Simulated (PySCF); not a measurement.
Worked example: H₂Al–P⁺, quartet against H$_{2}$Al–P, triplet

Geometry (PBE0/def2-TZVP stationary point of a triplet), kept for both states (H2Al–P, triplet: A2; H2Al–P⁺, quartet: A2):

```xyz
4

Al    0.0000    0.0000    1.1792
P     0.0000    0.0000   -1.1552
H     0.0000    1.3785    1.9666
H     0.0000   -1.3785    1.9666
```

Basis 6-31G; PySCF 2.14.0. Correlated methods freeze the noble-gas cores. R marks a restricted (for open shells ROHF) determinant, U an unrestricted one.

Full CI isn't at hand for all of this; RCCSDT serves as the reference. It lacks quadruple excitations, which often exceed the step from CCSD(T) to CCSDT. The frozen core follows each run's orbitals, which can shift R against U totals by a few meV.

```
   level  E(H2Al–P, triplet) (hartree)  E(H2Al–P⁺, quartet) (hartree)
     UHF                   -583.714653                    -583.415579
    UMP2                   -583.773347                    -583.463479
UCCSD(T)                   -583.796038                    -583.485696
     PBE                   -584.544991                    -584.204521
  r2SCAN                   -584.791996                    -584.451284
  RCCSDT                   -583.796589                    -583.486249
```

Q: Give the vertical gap, H2Al–P⁺ quartet less H2Al–P triplet, at each level in eV (1 hartree = 27.2114 eV), and each error against RCCSDT.

A: RCCSDT: (-583.486249 − (-583.796589)) × 27.2114 = 8.445 eV (the reference)
r2SCAN: (-584.451284 − (-584.791996)) × 27.2114 = 9.271 eV, error 0.826 eV
PBE: (-584.204521 − (-584.544991)) × 27.2114 = 9.265 eV, error 0.820 eV
UCCSD(T): (-583.485696 − (-583.796038)) × 27.2114 = 8.445 eV, error 0.000 eV
UMP2: (-583.463479 − (-583.773347)) × 27.2114 = 8.432 eV, error -0.013 eV
UHF: (-583.415579 − (-583.714653)) × 27.2114 = 8.138 eV, error -0.307 eV

Total energies of functionals can't be set beside those of wave-function methods, since they hold the core's correlation and their own absolute errors; only the differences compare.

The set has no polarisation functions, so the order and spacing of states can differ from the basis-set limit.

In so small a basis the reference is far from its limit while semilocal and hybrid functionals are nearer theirs, so the functionals' errors here hold much of the reference's basis and frozen-core error, which can add to them or hide them.

Each level lands on the state that its own search finds. T1 diagnostics of restricted CCSD: 0.019 and 0.022.

Run times: 59 timed runs behind this (inputs of 4 atoms) needed 0.32 to 20 s of wall time each (median 2.7 s), on one thread of AMD EPYC 7B13 (Zen 3). For example: CCSD(T)/6-31G (10 runs), 0.32 to 0.61 s each; CCSDT/6-31G (9 runs), 6.2 to 16 s each. This isn't a like-for-like benchmark. The hosts were shared, so the times are rough.
